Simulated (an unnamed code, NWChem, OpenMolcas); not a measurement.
Errors in the dipole moment

10 molecules; the dipole moment in D, computed less measured. Shapes, held fixed at every level: PBE0-D4/def2-TZVP; SiS at the measured bond length. No vibrational averaging. Dipoles are compared by magnitude; molecules under 1 D, whose direction can flip, are left out. Programs: unnamed code, NWChem 7.3.0, OpenMolcas 26.06. A level may come from different programs for different species; with the same settings they agree closely. Measured values: NIST CCCBDB.

Levels: A = HF/def2-SVP; B = B3LYP/6-31G* (spherical functions); C = PBE0/def2-SVP.

```
                 molecule  measured      A      B      C
  HCl (hydrogen chloride)      1.08  +0.33  +0.38  +0.29
  SiS (SMILES [Si-]#[S+])      1.73  +0.36  +0.01  -0.21
    C3HN (cyanoacetylene)      3.72  +0.37  +0.09  +0.02
       CH2F2 (SMILES FCF)      1.97  +0.30  -0.28  -0.11
C2HF3 (trifluoroethylene)      1.40  +0.16  -0.29  -0.19
          C2H4O (oxirane)      1.89  +0.47  +0.01  +0.04
       C2H5F (SMILES CCF)      1.96  +0.20  -0.26  -0.12
 C2H6S (dimethyl sulfide)      1.50  +0.16  +0.20  +0.07
  C3H6O (propylene oxide)      2.01  +0.37  -0.08  -0.04
          C4H5N (pyrrole)      1.84  +0.18  +0.10  +0.19
```

Task: Which level does best on this set, which worst, and which err to one side?

Result: 
```
                             level           kind  mean error  mean absolute error  worst case
                       HF/def2-SVP   Hartree–Fock      +0.290                0.290       C2H4O
B3LYP/6-31G* (spherical functions)  global hybrid      -0.012                0.170         HCl
                     PBE0/def2-SVP  global hybrid      -0.006                0.128         HCl
```

On this set PBE0/def2-SVP has the smallest mean absolute error and HF/def2-SVP the largest. HF/def2-SVP is too high in 10 of 10. The tabulated values of HCl, C2HF3, C4H5N are in doubt (older tables, estimates, or at odds with other calculations) and kept here. Over the 7 molecules whose values aren't doubted the mean absolute errors are A 0.319; B 0.133; C 0.087. The set is small.

Cost: PBE0-D4/def2-TZVP vibrational analysis in the unnamed code (8 runs, 2 to 10 atoms), 1.5 s to 3.2 min each on 2 threads. Some hosts were shared, so the times are rough. The unnamed code was a development build.
